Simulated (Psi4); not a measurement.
# HF/def2-QZVPP (density fitting, sweep point 6) run of BH3O (SMILES BO), part 2 of 2

Psi4 1.11.

### 3 The doublet cation

job.py reads:

```python
import psi4

psi4.set_memory('1600 MB')
psi4.set_num_threads(1)
psi4.set_output_file('psi4.out', False)

m = psi4.geometry("""
1 2
B     -0.226600    -0.352800     0.074700
O      0.413500     0.801800     0.345900
H     -0.820300    -0.865500     0.977800
H     -0.190600    -0.828900    -1.028100
H      0.874000     1.171800    -0.411700
symmetry c1
""")

options = {'basis': 'def2-QZVPP', 'reference': 'uhf', 'puream': True, 'scf_type': 'df', 'maxiter': 150}
psi4.set_options(options)

E, wfn = psi4.energy("scf", return_wfn=True)
print(f'total energy {E:.8f} hartree = {E * 27.211386:.5f} eV')
for k, v in sorted(psi4.core.scalar_variables().items()):
    print(f'{k:45s} {v:18.10f}')
```

On the command line:

```sh
$ python job.py
```

psi4.out:

```text
Psi4 1.11 release

   => Loading Basis Set <=

    Name: DEF2-QZVPP
    Role: ORBITAL
    Keyword: BASIS

         ---------------------------------------------------------
                                   SCF
                              UHF Reference
                        1 Threads,   1525 MiB Core
         ---------------------------------------------------------

  ==> Geometry <==

    Molecular point group: c1
    Full point group: C1

    Geometry (in Angstrom), charge = 1, multiplicity = 2:

       Center              X                  Y                   Z               Mass
    ------------   -----------------  -----------------  -----------------  -----------------
         B           -0.359184846875    -0.633006330448    -0.121432966498    11.009305360000
         O            0.280915153125     0.521593669552     0.149767033502    15.994914619570
         H           -0.952884846875    -1.145706330448     0.781667033502     1.007825032230
         H           -0.323184846875    -1.109106330448    -1.224232966498     1.007825032230
         H            0.741415153125     0.891593669552    -0.607832966498     1.007825032230

  Running in c1 symmetry.

  Rotational constants: A =      5.75292  B =      1.02334  C =      0.86880 [cm^-1]
  Rotational constants: A = 172468.14019  B =  30678.93992  C =  26045.85665 [MHz]
  Nuclear repulsion =   30.404687954616726

  Charge       = 1
  Multiplicity = 2
  Electrons    = 15
  Nalpha       = 8
  Nbeta        = 7

  ==> Algorithm <==

  SCF Algorithm Type is DF.
  DIIS enabled.
  MOM disabled.
  Fractional occupation disabled.
  Guess Type is SAD.
  Energy threshold   = 1.00e-06
  Density threshold  = 1.00e-06
  Integral threshold = 1.00e-12

  ==> Primary Basis <==

  Basis Set: DEF2-QZVPP
    Blend: DEF2-QZVPP
    Number of shells: 64
    Number of basis functions: 204
    Number of Cartesian functions: 249
    Spherical Harmonics?: true
    Max angular momentum: 4

   => Loading Basis Set <=

    Name: (DEF2-QZVPP AUX)
    Role: JKFIT
    Keyword: DF_BASIS_SCF

  ==> Integral Setup <==

  DFHelper Memory: AOs need 0.073 GiB; user supplied 1.118 GiB.
  SCF_SUBTYPE=INCORE selected. In-core MEM_DF algorithm will be used.
  Using in-core AOs.

  ==> MemDFJK: Density-Fitted J/K Matrices <==

    J tasked:                   Yes
    K tasked:                   Yes
    wK tasked:                   No
    Memory [MiB]:              1144
    Algorithm:                 Core
    Schwarz Cutoff:           1E-12
    Mask sparsity (%):       0.4758
    Fitting Condition:        1E-10

   => Auxiliary Basis Set <=

  Basis Set: (DEF2-QZVPP AUX)
    Blend: DEF2-UNIVERSAL-JKFIT
    Number of shells: 68
    Number of basis functions: 206
    Number of Cartesian functions: 242
    Spherical Harmonics?: true
    Max angular momentum: 4

  Minimum eigenvalue in the overlap matrix is 1.4038369044E-04.
  Reciprocal condition number of the overlap matrix is 1.8234604677E-05.
    Using symmetric orthogonalization.

  ==> Pre-Iterations <==

  SCF Guess: Superposition of Atomic Densities via on-the-fly atomic UHF (no occupation information).

   -------------------------
    Irrep   Nso     Nmo
   -------------------------
     A        204     204
   -------------------------
    Total     204     204
   -------------------------

  ==> Iterations <==

                           Total Energy        Delta E     RMS |[F,P]|

   @DF-UHF iter SAD:  -100.46941837957085   -1.00469e+02   0.00000e+00
   @DF-UHF iter   1:  -100.87225742808624   -4.02839e-01   1.90739e-03 ADIIS/DIIS
   @DF-UHF iter   2:  -100.92023393180082   -4.79765e-02   1.37957e-03 ADIIS/DIIS
   @DF-UHF iter   3:  -100.94828066126303   -2.80467e-02   2.53795e-04 ADIIS/DIIS
   @DF-UHF iter   4:  -100.95054034537681   -2.25968e-03   7.22999e-05 DIIS
   @DF-UHF iter   5:  -100.95086659506322   -3.26250e-04   3.20516e-05 DIIS
   @DF-UHF iter   6:  -100.95096272193835   -9.61269e-05   1.42810e-05 DIIS
   @DF-UHF iter   7:  -100.95098778937280   -2.50674e-05   7.45563e-06 DIIS
   @DF-UHF iter   8:  -100.95099740953424   -9.62016e-06   3.70741e-06 DIIS
   @DF-UHF iter   9:  -100.95100032440214   -2.91487e-06   1.63051e-06 DIIS
   @DF-UHF iter  10:  -100.95100090068156   -5.76279e-07   7.37875e-07 DIIS
  Energy and wave function converged.

  ==> Post-Iterations <==

   @Spin Contamination Metric:   3.207901462E-02
   @S^2 Expected:                7.500000000E-01
   @S^2 Observed:                7.820790146E-01
   @S   Expected:                5.000000000E-01
   @S   Observed:                5.000000000E-01

    Orbital Energies [Eh]
    ---------------------

    Alpha Occupied:

       1A    -20.899471     2A     -7.983512     3A     -1.687933
       4A     -1.100244     5A     -1.019950     6A     -0.934328
       7A     -0.859339     8A     -0.846417

    Alpha Virtual:

       9A     -0.167137    10A     -0.100163    11A     -0.067582
      12A     -0.053005    13A     -0.018720    14A     -0.016953
      15A      0.012195    16A      0.035799    17A      0.116287
      18A      0.117574    19A      0.176759    20A      0.201420
      21A      0.213220    22A      0.218815    23A      0.233610
      24A      0.274233    25A      0.283036    26A      0.318178
      27A      0.320130    28A      0.383317    29A      0.399993
      30A      0.410503    31A      0.455340    32A      0.492159
      33A      0.577236    34A      0.596317    35A      0.681291
      36A      0.723236    37A      0.791781    38A      0.834156
      39A      0.864678    40A      0.882423    41A      0.892187
      42A      0.948033    43A      0.956180    44A      0.989541
      45A      1.028221    46A      1.036440    47A      1.064346
      48A      1.112092    49A      1.119900    50A      1.148959
      51A      1.163258    52A      1.223000    53A      1.239129
      54A      1.264139    55A      1.280901    56A      1.353277
      57A      1.421490    58A      1.445920    59A      1.504750
      60A      1.578584    61A      1.678749    62A      1.914194
      63A      1.956854    64A      1.964706    65A      1.977746
      66A      2.046993    67A      2.062833    68A      2.150705
      69A      2.175313    70A      2.176313    71A      2.221171
      72A      2.258755    73A      2.328672    74A      2.393309
      75A      2.408566    76A      2.439436    77A      2.495476
      78A      2.506681    79A      2.569211    80A      2.656003
      81A      2.661313    82A      2.742541    83A      2.807089
      84A      2.837132    85A      2.908051    86A      2.927608
      87A      2.944207    88A      3.060696    89A      3.074510
      90A      3.123800    91A      3.183114    92A      3.227367
      93A      3.248765    94A      3.296542    95A      3.368401
      96A      3.467331    97A      3.496130    98A      3.506109
      99A      3.517058   100A      3.567242   101A      3.645628
     102A      3.671181   103A      3.675185   104A      3.804156
     105A      3.929467   106A      4.077879   107A      4.078305
     108A      4.161346   109A      4.218378   110A      4.306590
     111A      4.326889   112A      4.339513   113A      4.440648
     114A      4.444185   115A      4.500927   116A      4.507087
     117A      4.673717   118A      4.720496   119A      4.738343
     120A      4.766572   121A      4.836312   122A      5.038838
     123A      5.123227   124A      5.168341   125A      5.317666
     126A      5.501801   127A      5.668661   128A      5.760601
     129A      5.824208   130A      5.890035   131A      5.957454
     132A      6.007633   133A      6.086762   134A      6.159913
     135A      6.204691   136A      6.506793   137A      6.626371
     138A      6.741469   139A      6.764474   140A      6.892900
     141A      6.929052   142A      6.989515   143A      7.061389
     144A      7.142368   145A      7.180714   146A      7.209880
     147A      7.284593   148A      7.354390   149A      7.382995
     150A      7.486138   151A      7.486357   152A      7.519223
     153A      7.744272   154A      7.783549   155A      7.852363
     156A      7.915224   157A      8.085136   158A      8.094168
     159A      8.195319   160A      8.197302   161A      8.311682
     162A      8.386738   163A      8.421111   164A      8.447764
     165A      8.594244   166A      8.642166   167A      8.703934
     168A      8.721054   169A      8.803503   170A      8.861849
     171A      8.874839   172A      8.981747   173A      9.113538
     174A      9.295068   175A      9.441668   176A      9.471206
     177A      9.533549   178A      9.620810   179A      9.691187
     180A      9.815930   181A     10.395614   182A     10.522542
     183A     10.601435   184A     10.944703   185A     11.127909
     186A     11.610098   187A     11.649360   188A     11.756880
     189A     12.007479   190A     12.051644   191A     12.087753
     192A     12.186080   193A     12.588826   194A     12.728578
     195A     12.933937   196A     13.184556   197A     14.144288
     198A     14.351570   199A     14.668758   200A     16.970143
     201A     20.309958   202A     49.358588   203A    104.306909
     204A    256.534720

    Beta Occupied:

       1A    -20.888616     2A     -7.983798     3A     -1.658768
       4A     -1.056100     5A     -0.886753     6A     -0.832488
       7A     -0.825436

    Beta Virtual:

       8A     -0.392427     9A     -0.165207    10A     -0.097827
      11A     -0.062772    12A     -0.047530    13A     -0.017500
      14A     -0.001007    15A      0.020012    16A      0.055046
      17A      0.128825    18A      0.130930    19A      0.186541
      20A      0.205743    21A      0.215685    22A      0.250665
      23A      0.256720    24A      0.280120    25A      0.282260
      26A      0.322683    27A      0.332737    28A      0.399118
      29A      0.415157    30A      0.424586    31A      0.465386
      32A      0.496495    33A      0.596774    34A      0.605228
      35A      0.694749    36A      0.745681    37A      0.808730
      38A      0.845847    39A      0.876834    40A      0.890354
      41A      0.905595    42A      0.954412    43A      0.972995
      44A      1.008859    45A      1.024591    46A      1.044001
      47A      1.086858    48A      1.110080    49A      1.125990
      50A      1.154349    51A      1.174051    52A      1.235356
      53A      1.254668    54A      1.278440    55A      1.304505
      56A      1.358146    57A      1.431218    58A      1.461081
      59A      1.514379    60A      1.593392    61A      1.681764
      62A      1.922458    63A      1.960145    64A      1.974206
      65A      1.985988    66A      2.056302    67A      2.075313
      68A      2.166014    69A      2.180043    70A      2.187584
      71A      2.245328    72A      2.285587    73A      2.343470
      74A      2.407910    75A      2.419947    76A      2.454143
      77A      2.503336    78A      2.516965    79A      2.586662
      80A      2.666106    81A      2.668510    82A      2.765368
      83A      2.822219    84A      2.851369    85A      2.924724
      86A      2.950798    87A      2.957295    88A      3.074896
      89A      3.086705    90A      3.139733    91A      3.184591
      92A      3.237515    93A      3.261113    94A      3.298039
      95A      3.373718    96A      3.473355    97A      3.497675
      98A      3.510438    99A      3.513462   100A      3.576032
     101A      3.649912   102A      3.677311   103A      3.680163
     104A      3.813088   105A      3.930598   106A      4.084590
     107A      4.089575   108A      4.169236   109A      4.228702
     110A      4.314131   111A      4.341545   112A      4.350492
     113A      4.447914   114A      4.461045   115A      4.506267
     116A      4.511345   117A      4.680584   118A      4.726407
     119A      4.745914   120A      4.781396   121A      4.844968
     122A      5.053358   123A      5.127280   124A      5.175194
     125A      5.333996   126A      5.510884   127A      5.676603
     128A      5.763132   129A      5.828593   130A      5.891014
     131A      5.960772   132A      6.008645   133A      6.088676
     134A      6.162448   135A      6.206342   136A      6.510915
     137A      6.639215   138A      6.744468   139A      6.774928
     140A      6.898756   141A      6.936657   142A      7.002243
     143A      7.068847   144A      7.154103   145A      7.191902
     146A      7.220208   147A      7.287369   148A      7.361665
     149A      7.386198   150A      7.487595   151A      7.490380
     152A      7.528778   153A      7.753377   154A      7.793317
     155A      7.858134   156A      7.922417   157A      8.094258
     158A      8.109390   159A      8.207403   160A      8.216480
     161A      8.325896   162A      8.403038   163A      8.432459
     164A      8.460873   165A      8.605805   166A      8.662252
     167A      8.715585   168A      8.735188   169A      8.820650
     170A      8.873703   171A      8.880062   172A      8.996358
     173A      9.125236   174A      9.309447   175A      9.458540
     176A      9.475556   177A      9.545216   178A      9.629550
     179A      9.694492   180A      9.817298   181A     10.403834
     182A     10.525096   183A     10.608240   184A     10.950524
     185A     11.134004   186A     11.615053   187A     11.660474
     188A     11.764659   189A     12.016287   190A     12.058667
     191A     12.090427   192A     12.192899   193A     12.597802
     194A     12.737745   195A     12.940077   196A     13.193407
     197A     14.148543   198A     14.358748   199A     14.677819
     200A     16.974975   201A     20.309073   202A     49.361635
     203A    104.305227   204A    256.535514

    Final Occupation by Irrep:
              A
    DOCC [     7 ]
    SOCC [     1 ]
    NA   [     8 ]
    NB   [     7 ]

  @DF-UHF Final Energy:  -100.95100090068156

   => Energetics <=

    Nuclear Repulsion Energy =             30.4046879546167261
    One-Electron Energy =                -193.2481799767279540
    Two-Electron Energy =                  61.8924911214296714
    Total Energy =                       -100.9510009006815636

  UHF NO Occupations:
  HONO-2 :    6  A 1.9965630
  HONO-1 :    7  A 1.9876874
  HONO-0 :    8  A 1.0000000
  LUNO+0 :    9  A 0.0123126
  LUNO+1 :   10  A 0.0034370
  LUNO+2 :   11  A 0.0002549
  LUNO+3 :   12  A 0.0000782

Computation Completed

Properties will be evaluated at   0.000000,   0.000000,   0.000000 [a0]

Properties computed using the SCF density matrix

 Multipole Moments:

 ------------------------------------------------------------------------------------
     Multipole            Electronic (a.u.)      Nuclear  (a.u.)        Total (a.u.)
 ------------------------------------------------------------------------------------

 L = 1.  Multiply by 2.5417464519 to convert [e a0] to [Debye]
 Dipole X            :         -0.2363271           -0.1573340           -0.3936610
 Dipole Y            :         -0.3834423           -0.6718001           -1.0552424
 Dipole Z            :         -0.0123773           -0.8681921           -0.8805694
 Magnitude           :                                                    1.4296531

 ------------------------------------------------------------------------------------

	total time  =          2 seconds =       0.03 minutes
```

The script printed:

```text
total energy -100.95100090 hartree = -2747.01665 eV
CURRENT ENERGY                                   -100.9510009007
CURRENT REFERENCE ENERGY                         -100.9510009007
DD SOLVATION ENERGY                                 0.0000000000
HF KINETIC ENERGY                                 100.8848011695
HF POTENTIAL ENERGY                              -201.8358020702
HF TOTAL ENERGY                                  -100.9510009007
HF VIRIAL RATIO                                     2.0006561913
NUCLEAR REPULSION ENERGY                           30.4046879546
ONE-ELECTRON ENERGY                              -193.2481799767
PCM POLARIZATION ENERGY                             0.0000000000
PE ENERGY                                           0.0000000000
SCF ITERATION ENERGY                             -100.9510009007
SCF ITERATIONS                                     10.0000000000
SCF TOTAL ENERGY                                 -100.9510009007
TWO-ELECTRON ENERGY                                61.8924911214
```

Wall time 3.6 s (1 thread of Intel Xeon Platinum 8259CL at 2.50GHz (Skylake/Cascade Lake), shared host); peak memory 0.28 GiB.

### 4 Results

What follows sums up all 2 parts.

Level: HF/def2-QZVPP (density fitting, sweep point 6).

```
                                          quantity          value
                        singlet BH3O: total energy  -101.37814 Eh
                       singlet BH3O: dipole moment         1.56 D
                         singlet BH3O: HOMO energy      -12.63 eV
                         singlet BH3O: LUMO energy        2.29 eV
                       singlet BH3O: HOMO–LUMO gap       14.92 eV
                      doublet cation: total energy  -100.95100 Eh
doublet cation: HOMO energy (highest over α and β)      -22.46 eV
 doublet cation: LUMO energy (lowest over α and β)      -10.68 eV
                              doublet cation: ⟨S²⟩          0.782
vertical ionisation energy (to the doublet cation)      11.623 eV
```

**Reading.** The vertical ionisation energy comes to 11.62 eV (268 kcal/mol). The negative HOMO energy of the first species, 12.63 eV, lies 1.01 eV above that difference.
